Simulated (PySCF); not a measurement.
Gas-phase reaction: 5 AlH + AlH(CH₃)₂ + C₄H₆ (cyclic) → 6 AlCH₃

Method: PySCF energies plus ideal-gas RRHO corrections (1 bar). † marks an energy on the PBE0/def2-TZVP geometry and frequencies; other levels use their own. 6-31G* has spherical d functions here. All species are closed-shell singlets. B3LYP is the form with VWN-RPA correlation. Methyl groups turn as free rotors in AlH(CH₃)₂. AlH(CH₃)₂, AlCH₃: computed as isolated molecules; such fragments, hydroxides, amides, oligomers or adducts are transient or little studied in the gas. The harmonic model lacks anharmonicity and excited electronic states, which grow with temperature; levels with a mode under 35 cm⁻¹ are left out.

ΔH° and ΔS° at 298 K: B3LYP/6-31G* -303 kJ, -75 J/K; BLYP/def2-TZVP† -325 kJ, -71 J/K; HF/6-31G* -263 kJ, -79 J/K; HF/def2-TZVP† -270 kJ, -71 J/K.

**Question.** With the heat capacities included, give log10 K (1 bar) at 600, 1400, 1800, 2000, 2500 K from B3LYP/6-31G*, BLYP/def2-TZVP†, HF/6-31G*, HF/def2-TZVP†.

**Answer.** 
```
T (K)  B3LYP/6-31G*  BLYP/def2-TZVP†  HF/6-31G*  HF/def2-TZVP†
-----  ------------  ---------------  ---------  -------------
600            22.5             24.6       18.8           19.9
1400            7.2              8.3        5.5            6.3
1800            4.6              5.5        3.2            4.0
2000            3.7              4.6        2.4            3.2
2500            2.0              2.8        1.0            1.7
```
